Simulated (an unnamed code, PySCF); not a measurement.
System: C$_{3}$H$_{6}$F, net charge 0, doublet state. It need not be the lowest isomer of its formula. SMILES: [CH2]CCF
Coordinates optimised at B3LYP-D3(BJ)/def2-TZVP (unnamed code):
```
C
H 1 1.0955
H 1 1.1019 2 105.58
C 1 1.4845 2 110.78 3 -119.84
H 4 1.0805 1 120.77 2 33.17
H 4 1.0807 5 118.38 1 -170.75
C 1 1.5172 2 108.04 3 114.90
H 7 1.0921 1 111.28 2 -56.14
H 7 1.0922 8 109.57 1 -123.69
F 7 1.3990 8 107.25 9 -115.98
```
Charge 0, spin multiplicity 2.


Quantity: enthalpy of formation at 298 K (from the atomisation energy, B3LYP-D3(BJ)/def2-TZVP harmonic zero-point and thermal terms from PySCF, and the atoms' enthalpies of formation in the G2/97 table; no spin-orbit terms, and no core term in the frozen-core levels), in kJ/mol. Valence correlation only, unless marked. Open shells are spin-unrestricted. Spin-orbit coupling is left out. Non-relativistic unless marked X2C. The coupled-cluster limit lacks core correlation, which all-electron functionals hold. Basis-set limits of correlation are two-point, X^-3; Hartree-Fock from the larger set. [CCSD(T)-MP2]/basis is that difference in the basis named.

| level | program | enthalpy of formation at 298 K (kJ/mol) |
|---|---|---|
| HF/6-31G* | unnamed code | 862.1 |
| HF/aug-cc-pVQZ | unnamed code | 848.8 |
| BLYP-D4/def2-TZVPD | unnamed code + dftd4 | -80.0 |
| TPSSh-D4/def2-TZVPD | PySCF + dftd4 | -120.0 |

Estimate the value at RI-MP2/CBS(cc-pVTZ,cc-pVQZ)+[CCSD(T)-MP2]/cc-pVTZ as computed with the unnamed code.

-83.3 kJ/mol
